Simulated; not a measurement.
The input, for the program:

```yaml
crystal:
  periodic: [false, false, false]
  atoms:
    - {symbol: B, position_ang: [0.000000, 0.000000, 1.165459]}
    - {symbol: O, position_ang: [0.000000, 0.000000, -0.106612]}
    - {symbol: H, position_ang: [0.000000, 0.000000, -1.058847]}
basis:
  gaussian: {orbitals: def2-mTZVP}
magnetization: {spin_polarized: false}
correlation: {method: bccd, electrons: outside_noble_gas}
scf: {omitted_lower_state_checks: [cluster_reference]}
```

```sh
$ dft run in.yaml --threads 1 --pin off --events-out ev --progress --plain --max-ram 2393MiB
```

Output:

```
these checks for a lower state are left out or cut short: cluster_reference
422 factors; integrals over basis functions are off by at most 1.2e-3 eV
mean field evaluation 1: about -2722.8620 eV, gradient 3.2e1 eV
mean field evaluation 2: about -2722.8629 eV, gradient 3.2e1 eV
mean field evaluation 4: about -2724.6468 eV, gradient 2.2e0 eV
mean field evaluation 8: about -2724.6671 eV, gradient 1.0e-1 eV
mean field -2724.66718662 eV, -100.1296722626 hartree, gradient 3.0e-6 eV, S^2 0.000000; 0 other end points of the search recorded, 0 dependent functions left out
2 core orbitals not correlated: weight in the atoms' cores, before any rotation towards them, 1.000 or more for the frozen orbitals, at most 0.000 for the correlated occupied ones
reference -2724.66718662 eV, -100.1296722626 hartree; 5, 5 occupied and 39, 39 virtual orbitals, 422 factors
second order -7.16967557 eV of doubles, -0.00000000 eV of singles
cycle   1  -7.26006214 eV  change   -9.0e-2 eV  update   8.1e-2
cycle   2  -7.48710422 eV  change   -2.3e-1 eV  update   3.1e-2
cycle   3  -7.57232173 eV  change   -8.5e-2 eV  update   1.7e-2
cycle   4  -7.56251870 eV  change    9.8e-3 eV  update   4.1e-3
cycle   5  -7.56152193 eV  change    1.0e-3 eV  update   1.5e-3
cycle   6  -7.56157456 eV  change   -5.3e-5 eV  update   4.9e-4
cycle   7  -7.56120839 eV  change    3.7e-4 eV  update   1.8e-4
cycle   8  -7.56118252 eV  change    2.6e-5 eV  update   5.7e-5
cycle   9  -7.56120361 eV  change   -2.1e-5 eV  update   1.6e-5
cycle  10  -7.56119520 eV  change    8.4e-6 eV  update   4.8e-6
Total energy: -2732.22838183 eV, -100.4075410612 hartree
Checks for a lower state left out: cluster_reference
```

Ran on 1 thread of Arm Neoverse V1, shared host: 0.58 s wall, 0.1 GiB peak host memory.
